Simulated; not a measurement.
A run for the program: R-r2SCAN/def2-TZVPPD on CH3Cl (SMILES CCl). Files ending in .json are basis or fitting sets from the Basis Set Exchange.

Input:
```yaml
crystal:
  periodic: [false, false, false]
  atoms:
    - {symbol: C, position_ang: [-0.55578178, 0.98151363, 3.33463300]}
    - {symbol: Cl, position_ang: [0.92292537, -0.04130708, 3.20544274]}
    - {symbol: H, position_ang: [-0.31787789, 1.83206588, 3.96552222]}
    - {symbol: H, position_ang: [-0.82206040, 1.29802716, 2.33078980]}
    - {symbol: H, position_ang: [-1.34005155, 0.37789124, 3.78045524]}
basis:
  gaussian:
    orbitals: def2-TZVPPD.json
hamiltonian:
  xc: {name: r2SCAN}
scf: {lower_state_search: off}
```

The head of its log:

```
WARN dft: RAYON_NUM_THREADS=1 ignored (pool sized by the plan → 1); use --threads N
Functional definition: r2SCAN
these checks for a lower state are left out or cut short: stability, starts, cluster_reference, orbital_swaps, neighbouring_geometries, increment
integrals: 0.04 GiB planned
675 factors; their error is unknown
mean field: 0.40 GiB planned
mean field evaluation 1: about -13603.3364 eV, gradient 4.5e1 eV
mean field evaluation 2: about -13598.4161 eV, gradient 6.0e1 eV
```

What total energy does the run end on?

-500.0808 hartree.
